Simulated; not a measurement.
The input, for the program:

```yaml
crystal:
  periodic: [false, false, false]
  atoms:
    - {symbol: H, position_ang: [-2.280274, 0.000000, 0.000000]}
    - {symbol: H, position_ang: [-1.292274, 0.000000, 0.000000]}
    - {symbol: B, position_ang: [0.200726, 0.000000, 0.000000]}
    - {symbol: H, position_ang: [0.709799, 0.000000, 1.077008]}
    - {symbol: H, position_ang: [0.709799, 0.000000, -1.077008]}
basis:
  gaussian: {orbitals: STO-3G}
magnetization: {spin_polarized: false, initial_magnetization: 1}
correlation: {active_space: {ras: {orbitals: [3, 1, 4], electrons: 7, max_holes: 4, max_particles: 4}, fixed_orbitals: true}}
output: {forces: true}
```

```sh
$ dft run in.yaml --threads 1 --pin off --events-out ev --progress --plain --max-ram 2393MiB
```

Log:

```
111 factors; integrals over basis functions are off by at most 1.0e-4 eV
mean field evaluation 1: about -719.4539 eV, gradient 1.1e1 eV
mean field evaluation 2: about -719.4716 eV, gradient 1.1e1 eV
mean field evaluation 4: about -720.4306 eV, gradient 8.6e-1 eV
mean field evaluation 8: about -720.4384 eV, gradient 1.1e-3 eV
mean field evaluation 16: about -718.7112 eV, gradient 4.7e-5 eV
mean field -720.43839264 eV, -26.4756225987 hartree, gradient 5.9e-6 eV, S^2 0.750000; 3 other end points of the search recorded, 0 dependent functions left out
reference -720.43839264 eV, -26.4756225987 hartree; 5, 4 occupied and 4, 5 virtual orbitals, 111 factors
state -722.50270488 eV, -26.5514846744 hartree
the calculation of the forces begins
Total energy: -722.50270488 eV, -26.5514846744 hartree
Atom 0 at    -2.280274     0.000000     0.000000 Å, force     0.963509    -0.000000    -0.000000 eV/Å
Atom 1 at    -1.292274     0.000000     0.000000 Å, force    -0.431675     0.000000     0.000000 eV/Å
Atom 2 at     0.200726     0.000000     0.000000 Å, force    -1.041217     0.000000    -0.000000 eV/Å
Atom 3 at     0.709799     0.000000     1.077008 Å, force     0.254692    -0.000000    -0.357555 eV/Å
Atom 4 at     0.709799     0.000000    -1.077008 Å, force     0.254692     0.000000     0.357555 eV/Å
Dipole moment:     0.089975    -0.000000    -0.000000 e Å
```

Forces (eV/Å):
```
H    0.964  0.000  0.000
H   -0.432  0.000  0.000
B   -1.041  0.000  0.000
H    0.255  0.000 -0.358
H    0.255  0.000  0.358
```

Ran on 1 thread of Arm Neoverse N1, shared host: 0.48 s wall, 0.07 GiB peak host memory.
